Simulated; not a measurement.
# Molecular dynamics of BFH$_{3}$N

Input:

```yaml
crystal:
  periodic: [false, false, false]
  atoms:
    - { symbol: B, position_ang: [0.008396, 0.004671, 0.072173] }
    - { symbol: "N", position_ang: [-0.001276, 0.000326, 1.475883] }
    - { symbol: H, position_ang: [-0.851378, -0.105449, 2.026626] }
    - { symbol: H, position_ang: [0.845545, 0.104444, 2.027277] }
    - { symbol: H, position_ang: [1.038155, 0.133482, -0.543269] }
    - { symbol: F, position_ang: [-1.152042, -0.137474, -0.60369] }
basis:
  gaussian: { orbitals: "6-31G*" }
hamiltonian:
  xc: pbe
  dispersion: d4
md:
  timestep: 0.5
  n_steps: 150
  ensemble: nve
  temperature: 1500.0
  initial_velocities: maxwell_boltzmann
  seed: 369141
```

Launched with:

```bash
$ dft run input.yaml --threads 1 --pin off --max-ram 2048MiB --backend cpu --events-out ev --progress --plain --runs-dir out
```

It starts from a relaxed structure.

Output, in part (step lines, the closing report, with atoms numbered from 0):

```
md step     0: t =     0.00 fs  T =  1500.0 K  F+E_penalty+E_count = -4928.83154611 eV  E_kin = 0.775560 eV  conserved = -4928.05598611 eV  (23 SCF iters)
[... lines left out ...]
Total energy: -4928.41704657 eV, -181.1159858605 hartree
Atom 0 at     0.037134    -0.010964     0.038919 Å, force    -0.791926     0.531009     2.043601 eV/Å
Atom 1 at     0.026035    -0.011711     1.478268 Å, force    -1.552473    -0.666715    -0.617841 eV/Å
Atom 2 at    -0.866825    -0.405148     1.832500 Å, force     0.496269     0.688331     0.337629 eV/Å
Atom 3 at     0.622113     0.411258     2.198514 Å, force     0.048148    -0.449948    -0.612843 eV/Å
Atom 4 at     1.112048     0.124539    -0.396063 Å, force     0.519079     0.222586    -1.317341 eV/Å
Atom 5 at    -1.179776    -0.119607    -0.593123 Å, force     1.280904    -0.325262     0.166795 eV/Å
Dipole moment:     0.074348     0.020903     0.424756 e Å
```

The steps, from the saved trajectory:

```tsv
time (fs)	T (K)	potential energy less start (eV)	conserved less start (meV/atom)
0.0	1500	0.000	0.00
2.5	1170	0.172	0.27
5.0	785	0.371	0.22
7.5	479	0.530	0.31
10.0	440	0.549	0.21
12.5	509	0.514	0.24
15.0	597	0.468	0.18
17.5	535	0.501	0.28
20.0	618	0.457	0.18
22.5	629	0.451	0.17
25.0	628	0.453	0.32
27.5	889	0.317	0.15
30.0	964	0.279	0.28
32.5	1098	0.208	0.07
35.0	930	0.296	0.25
37.5	780	0.373	0.18
40.0	590	0.473	0.31
42.5	512	0.512	0.20
45.0	531	0.503	0.34
47.5	848	0.337	0.03
50.0	759	0.385	0.26
52.5	678	0.426	0.16
55.0	543	0.497	0.33
57.5	790	0.368	0.20
60.0	1096	0.209	0.05
62.5	940	0.291	0.25
65.0	761	0.383	0.18
67.5	525	0.506	0.28
70.0	441	0.549	0.20
72.5	510	0.513	0.27
75.0	700	0.415	0.17
```

The run went to its last step. The conserved energy stayed within 0.38 meV per atom of its start (net change 0.17 meV per atom), so the integration is sound. The temperature averaged 0.46 of the 1500 K drawn at the start: a run that starts near a minimum puts about half its kinetic energy into the potential. A run of 0.075 ps of so small a system gives no equilibrium averages.

The same pairs are bonded in the first frame and the last. Pairs count as bonded within 1.25 times the sum of covalent radii (0.12 Å more for H–H).

Last frame:

```xyz
6
Properties=species:S:1:pos:R:3
B 0.037 -0.011 0.039
N 0.026 -0.012 1.478
H -0.867 -0.405 1.833
H 0.622 0.411 2.199
H 1.112 0.124 -0.396
F -1.180 -0.120 -0.593
```

The run took 2.3 min on 1 thread of Arm Neoverse V1 (shared host), peak memory 0.091 GiB.
